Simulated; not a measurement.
# SiH3F (SMILES F[SiH3]) at RPA@PBE/def2-TZVPP

What is the energy change on altering one bond length of SiH3F at RPA@PBE/def2-TZVPP? 

The results are computed with an electronic-structure code.

52 further runs of the same task are left out: 1 that didn't finish, 51 set aside as unsound or not needed.

## 1. The molecule

The species is SiH3F (5 atoms), meant as a singlet with charge 0. As SMILES, `F[SiH3]`. The shape is that of a PBE0-D4/def2-TZVP optimisation.

Bond lengths: F1–Si2 1.600 Å, Si2–H3 1.482 Å, Si2–H4 1.482 Å, Si2–H5 1.482 Å. Angles: F1–Si2–H3 108.3°, F1–Si2–H4 108.3°, F1–Si2–H5 108.3°, H3–Si2–H4 110.6°, H3–Si2–H5 110.6°, H4–Si2–H5 110.6°.

## 2. The energy at RPA@PBE/def2-TZVPP

File job.yaml:

```yaml
crystal:
  periodic: [false, false, false]
  atoms:
    - {symbol: F, position_ang: [-1.274600, 0.162800, 0.858000]}
    - {symbol: Si, position_ang: [0.043300, -0.019300, -0.030700]}
    - {symbol: H, position_ang: [-0.367800, -0.192600, -1.443700]}
    - {symbol: H, position_ang: [0.768600, -1.217900, 0.451600]}
    - {symbol: H, position_ang: [0.880500, 1.193400, 0.123400]}
basis:
  gaussian: {orbitals: def2-TZVPP}
hamiltonian: {xc: pbe}
correlation: {method: rpa, frozen_orbitals: {F: 1, H: 0, Si: 5}}
accuracy: high
```

On the command line:

```
$ dft run job.yaml --threads 1 --pin off --max-ram 3480MiB --events-out events.jsonl --progress --plain --runs-dir runs
```

The log of the run:

```text
Warning: RAYON_NUM_THREADS=1 ignored (pool sized by the plan → 1); use --threads N
Functional definition: PBE
  name "PBE"
  parameter kappa = 0.804
  parameter beta = 0.06672455060314922
  exchange = pbe_x(kappa = kappa, mu = beta*pi^2/3)
  correlation = pbe_c(beta = beta)
1908 factors; integrals over basis functions are off by at most 3.3e-9 eV
mean field evaluation 1: about -10637.4495 eV, gradient 3.4e1 eV
mean field evaluation 2: about -10637.4431 eV, gradient 3.4e1 eV
mean field evaluation 4: about -10639.1621 eV, gradient 6.7e0 eV
mean field evaluation 8: about -10639.2672 eV, gradient 6.2e-2 eV
mean field evaluation 16: about -10639.2672 eV, gradient 5.6e-7 eV
mean field -10639.26722382 eV, -390.9858589212 hartree, gradient 7.9e-8 eV, S^2 0.000000; 0 other end points of the search recorded, 0 dependent functions left out
6 core orbitals not correlated: weight in the atoms' cores, before any rotation towards them, 1.000 or more for the frozen orbitals, at most 0.000 for the correlated occupied ones
reference -10617.93368095 eV, -390.2018656809 hartree; 7, 7 occupied and 102, 102 virtual orbitals, 1908 factors
Total energy: -10635.41358153 eV, -390.8442401790 hartree
```

It took 5.1 s on 1 thread of Intel Xeon 6975P-C (Granite Rapids), shared host; peak memory 0.4 GiB.

## 3. The distorted shape, same level

File input.yaml:

```yaml
crystal:
  periodic: [false, false, false]
  atoms:
    - symbol: F
      position_ang: [-0.781271, 0.370764, 2.553632]
    - symbol: Si
      position_ang: [0.536629, 0.188664, 1.664932]
    - symbol: H
      position_ang: [-0.367800, -0.192600, -1.443700]
    - symbol: H
      position_ang: [1.261929, -1.009936, 2.147232]
    - symbol: H
      position_ang: [1.373829, 1.401364, 1.819032]
basis:
  gaussian:
    orbitals: def2-TZVPP
correlation:
  method: rpa
  frozen_orbitals: {F: 1, H: 0, Si: 5}
hamiltonian:
  xc: {name: PBE}
accuracy: high
```

On the command line:

```
$ dft run input.yaml --threads 1 --pin off --max-ram 3480MiB --events-out events.jsonl --progress --plain --runs-dir runs
```

The log of the run:

```text
Warning: RAYON_NUM_THREADS=1 ignored (pool sized by the plan → 1); use --threads N
[... 6 set-up lines as earlier in the session ...]
1820 factors; integrals over basis functions are off by at most 3.5e-9 eV
mean field evaluation 1: about -10632.8163 eV, gradient 3.5e1 eV
mean field evaluation 2: about -10632.8075 eV, gradient 3.5e1 eV
mean field evaluation 4: about -10632.5219 eV, gradient 1.8e1 eV
mean field evaluation 8: about -10635.1170 eV, gradient 4.3e-2 eV
mean field evaluation 16: about -10628.0451 eV, gradient 4.0e1 eV
mean field -10635.11699195 eV, -390.8333407129 hartree, gradient 3.1e-8 eV, S^2 0.000000; 0 other end points of the search recorded, 0 dependent functions left out; unrestricted orbitals would lower it
unrestricted determinant -10615.39328899 eV, -390.1085079983 hartree, S^2 0.9470
6 core orbitals not correlated: weight in the atoms' cores, before any rotation towards them, 1.000 or more for the frozen orbitals, at most 0.000 for the correlated occupied ones
reference -10612.16997395 eV, -389.9900533554 hartree; 7, 7 occupied and 102, 102 virtual orbitals, 1820 factors
Total energy: -10631.17559920 eV, -390.6884972011 hartree
```

Wall time 6.3 s (1 thread of Intel Xeon 6975P-C (Granite Rapids), shared host); peak memory 0.41 GiB.

## 4. Results

At RPA@PBE/def2-TZVPP, 6 core orbitals frozen:

```
                                                          quantity          value
                                         first shape: total energy  -390.84424 Eh
                     first shape: RPA correlation energy (valence)     -642.4 mEh
                                     distorted shape: total energy  -390.68850 Eh
                 distorted shape: RPA correlation energy (valence)     -698.4 mEh
energy change with the Si2–H3 bond stretched from 1.482 to 3.260 Å       4.238 eV
```

One bond (distorted shape) is far stretched, which a spin-restricted single reference describes badly; a broken-symmetry solution may lie lower. With the Si2–H3 bond stretched from 1.482 to 3.260 Å the energy rises by 4.24 eV (98 kcal/mol). The first shape isn't relaxed at this level, so the change isn't measured from a minimum. A restricted reference can't describe the breaking bond well at this length. The restricted solution (distorted shape) is unstable to spin breaking: an unrestricted one lies lower.
